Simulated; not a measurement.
A made-up structure of C3H6N (charge +1), singlet:

```csv
atom,x (Å),y (Å),z (Å)
C1,-1.0220,1.5438,-0.9033
C2,-0.5724,0.4007,-0.4961
C3,-0.1511,-0.7651,-0.1126
N4,0.9718,-0.8664,0.8463
H5,-0.6145,2.0208,-1.7900
H6,-1.8224,2.0508,-0.3721
H7,-0.5458,-1.7219,-0.4288
H8,1.7636,-1.3792,0.4465
H9,1.3010,0.0668,1.1053
H10,-0.1310,-0.8471,0.9440
```

It is relaxed with PBE-D4/def2-SVP and then PBE0-D4/def2-TZVP. Atoms count as bonded within 1.22 times the sum of their covalent radii (H–H: 0.88 Å). The end point is not checked to be a true minimum.

(1) Does its bonding change? (A judgement: the text doesn't fix the answer.)

Answers

(1) Computed: Yes. Formed: none; broken: C3–H10.

Where it ends: The first stage lowers the energy by 3.46 eV in 17 steps. It ends as C₃H₆N ([CH2][C][CH][NH3]), total charge +1:
```csv
atom,x (Å),y (Å),z (Å)
C1,-1.0487,1.6044,-1.0213
C2,-0.6197,0.4562,-0.6063
C3,-0.2163,-0.7139,-0.2167
N4,0.8311,-0.8257,0.8230
H5,-0.5794,2.1051,-1.8633
H6,-1.8925,2.0922,-0.5418
H7,-0.5755,-1.6670,-0.5827
H8,1.6563,-1.3235,0.4751
H9,1.1303,0.1048,1.1249
H10,0.4914,-1.3294,1.6481
```

Labels in which every atom is bracketed show which atoms are joined, not bond orders.

For scale, one of the runs: PBE0-D4/def2-TZVP relaxation, 160 basis functions, launched by `dft run in.yaml --threads 2 --pin off --events-out ev --progress --plain --max-ram 4352MiB`. Hardware: 2 CPU threads of an Arm Neoverse V2, shared host. Wall time about 24 s.
